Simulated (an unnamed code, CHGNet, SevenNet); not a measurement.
Equilibrium lattice constant a of bcc Hf (high-temperature phase) at several levels of theory

No measured value is used here.

```
level (code)              value (Å)
------------------------  ---------
CHGNet 0.3.0 (CHGNet)         3.530
CHGNet-r²SCAN (CHGNet)        3.520
SevenNet-l3i5 (SevenNet)      3.542
LDA (unnamed code)                  3.446
PBE (unnamed code)                  3.549
PBEsol (unnamed code)                 ___
r²SCAN (unnamed code)               3.543
HSE06 (unnamed code)                  ___
```

Problem. Complete the blanks.

Solution. 
- PBEsol (unnamed code), value (Å): 3.494
- HSE06 (unnamed code), value (Å): 3.573

Density-functional levels without +SOC have no spin–orbit coupling. CHGNet 0.3.0, CHGNet-r²SCAN, SevenNet-l3i5, LDA, PBE, PBEsol, r²SCAN, HSE06: the relaxation could not lower the start's symmetry, so the cell can be a saddle point above a distorted one. LDA, PBE, PBEsol, r²SCAN, HSE06: symmetry holds this phase in the static calculation, where it need not be a minimum. HSE06: hybrids on metals are sensitive to the k mesh and can open a false gap. K meshes differ between the levels. The unnamed code's density-functional and Hartree–Fock values are scalar-relativistic unless marked +SOC, with PAW data made under PBE.

Machine-learned potentials (CHGNet 0.3.0, CHGNet-r²SCAN, SevenNet-l3i5) are trained on DFT data, which may include these solids.
